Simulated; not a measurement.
Job for the program: R-wB97M-V/def2-TZVPPD on C2H2 (SMILES C#C) with ghost functions, monomers drawn apart or pushed together. Files ending in .json are basis or fitting sets from the Basis Set Exchange.

Input:
```yaml
crystal:
  periodic: [false, false, false]
  atoms:
    - {symbol: C, position_ang: [0.59922706, 0.01699189, -0.69717942]}
    - {symbol: C, position_ang: [-0.35211841, -0.06359447, 0.02537379]}
    - {symbol: H, position_ang: [1.43727515, 0.08577140, -1.34713562]}
    - {symbol: H, position_ang: [-1.18549028, -0.13471466, 0.68289286]}
basis:
  gaussian:
    orbitals: def2-TZVPPD.json
    ghost_atoms:
      - {symbol: F, position_ang: [-1.13915480, 0.09661419, 4.12554139]}
      - {symbol: C, position_ang: [0.18730677, 0.06907221, 4.45998754]}
      - {symbol: F, position_ang: [0.42423815, -1.06624036, 5.17128922]}
      - {symbol: H, position_ang: [0.39881635, 0.93209165, 5.09268994]}
      - {symbol: H, position_ang: [0.77356263, 0.04247184, 3.54118735]}
hamiltonian:
  xc: {name: wB97M-V}
scf: {lower_state_search: off}
```

The head of its log:

```
WARN dft: RAYON_NUM_THREADS=1 ignored (pool sized by the plan → 1); use --threads N
Functional definition: wB97M-V
these checks for a lower state are left out or cut short: stability, starts, cluster_reference, orbital_swaps, neighbouring_geometries, increment
integrals: 0.19 GiB planned
1110 factors; their error is unknown
integrals: 0.22 GiB planned
346 factors; integrals over basis functions are off by at most 3.7e-5 eV
mean field: 1.51 GiB planned
mean field evaluation 1: about -2101.8120 eV, gradient 3.2e1 eV
mean field evaluation 2: about -2103.2956 eV, gradient 1.9e1 eV
```

**Question.** Give the final energy of this run.

**Answer.** -77.3255 hartree.
